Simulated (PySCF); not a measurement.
dichloromethane (CH₂Cl₂), SMILES C(Cl)Cl. Atoms are numbered in the order given.

```xyz
5

Cl    -1.4785     0.0000     0.2157
C      0.0000     0.0000    -0.7651
Cl     1.4785     0.0000     0.2157
H      0.0000    -0.9000    -1.3719
H      0.0000     0.9000    -1.3719
```

The structure is a stationary point at r2SCAN-D4/def2-TZVP.

Computed with PBE/def2-TZVPD (PySCF).

Mulliken values depend strongly on the basis, most of all with diffuse functions as here. ESP charges are fitted to the potential on shells at 1.4 to 2.0 van der Waals radii. Atomic charges (e):

```tsv
atom	ESP fit	meta-Löwdin	IAO	Mulliken
Cl1	[?]	-0.07	-0.06	-0.17
C2	[?]	-0.17	-0.27	-0.04
Cl3	[?]	-0.07	-0.06	-0.17
H4	[?]	0.16	0.19	0.19
H5	[?]	0.16	0.19	0.19
```

Q: Fill in the missing entries. (An estimate is asked for; the answer gives what the named calculation found.)

A: 
- Cl1, ESP fit: 0.00
- C2, ESP fit: -0.58
- Cl3, ESP fit: 0.00
- H4, ESP fit: 0.29
- H5, ESP fit: 0.29
